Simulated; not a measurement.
Related cells compared by their lattice constants.

Cell A: ScAl3 (Cu3Au type, Pm-3m), 4 atoms in the cell, k-point mesh 12×12×12 on the run's own vectors.
```yaml
crystal:
  lattice:
    - [4.10671, 0.00000, 0.00000]
    - [0.00000, 4.10671, 0.00000]
    - [0.00000, 0.00000, 4.10671]
  atoms:
    - { symbol: Sc, position: [0.00000, 0.00000, 0.00000] }
    - { symbol: Al, position: [0.50000, 0.50000, 0.00000] }
    - { symbol: Al, position: [0.50000, 0.00000, 0.50000] }
    - { symbol: Al, position: [0.00000, 0.50000, 0.50000] }
```

Cell B: TiAl3 (Cu3Au type, Pm-3m), 4 atoms in the cell; this is a structure built by hand that this text hasn't matched to a measured one; spin state with PBE: run without spin, k-point mesh 12×12×12 on the run's own vectors.
```
Al3Ti
1.0
    3.98101     0.00000     0.00000
    0.00000     3.98101     0.00000
    0.00000     0.00000     3.98101
Ti Al
1 3
Direct
  0.00000   0.00000   0.00000
  0.50000   0.50000   0.00000
  0.50000   0.00000   0.50000
  0.00000   0.50000   0.50000
```

Computed with an electronic-structure code (plane waves, PAW), its PAW set soft_1. Each column's cells are at rest at that level. Cells are local rest points, mostly with their start's symmetry. The meshes named are those of the closing points. Distinct lengths of the conventional cell; for sheets those of the run's cell.

Values (Å):

```tsv
system	PBE
A	4.107
B	3.981
```

With PBE the first length of A exceeds that of B by 0.126 Å.

The program is a quantum-chemistry and plane-wave code.
